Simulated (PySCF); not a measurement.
Predicted spectroscopic data

- GIAO PBE0/pcSseg-1 shieldings
- couplings computed with B3LYP/pcJ-1 (spin–dipole term left out of most H,H and C,H couplings)
- geometry: PBE0-D3(BJ)/def2-SVP
- program: PySCF
- one averaged value for each set of equivalent atoms, one computed conformer, no solvent model, no relativistic terms

Scale: 1H (σ = 31.27 ppm) and 13C (σ = 184.41 ppm) against TMS (reference shieldings calculated alike). Multiplet labels drop J under 1 Hz and among equivalent protons, and merge close values. Unscaled 3J(H,H) run several per cent high. Vicinal couplings that depend on rotamer populations or ring flexing (ring, CH–CH, X–H and H–F types) are those of the one conformer. Shifts are as computed. Against solution values, carbons near 30 ppm lie about +2 ppm off and those near 130 ppm about +5 ppm. Of 1211 compounds with measured shifts, 218 miss one by over three times the rms of a fit or turn the order of signals round; such compounds aren't used in these exercises.

**1.** `InChI=1S/C4H6O/c5-3-4-1-2-4/h3-4H,1-2H2`. 1H NMR (500 MHz, computed): δ 8.42 (d, J = 7.3 Hz, 1H), 1.49 (tdt, J = 9.3, 7.3, 5.2 Hz, 1H), 0.95 (m, 2H), 0.82 (m, 2H). 13C{1H} NMR (computed): δ 202.2 (CH), 24.5 (CH), 6.0 (CH2).

**2.** butadiene monoxide, C4H6O. 1H NMR (500 MHz, computed): δ 5.76 (m, 1H), 5.61 (m, 1H), 5.53 (m, 1H), 2.84 (m, 1H), 2.73 (dd, J = 6.7, 3.8 Hz, 1H), 2.35 (dd, J = 6.7, 1.6 Hz, 1H). 13C{1H} NMR (computed): δ 148.7, 125.5, 52.3, 47.2.

Wall times with 11 atoms in the input: PBE0/pcSseg-1 NMR shielding (2 runs), 7.2 to 14 s each; B3LYP/pcJ-1 indirect spin-spin coupling (2 runs), 11 to 29 s each. They ran on one thread (processor not recorded). Each time covers all that its run computed.
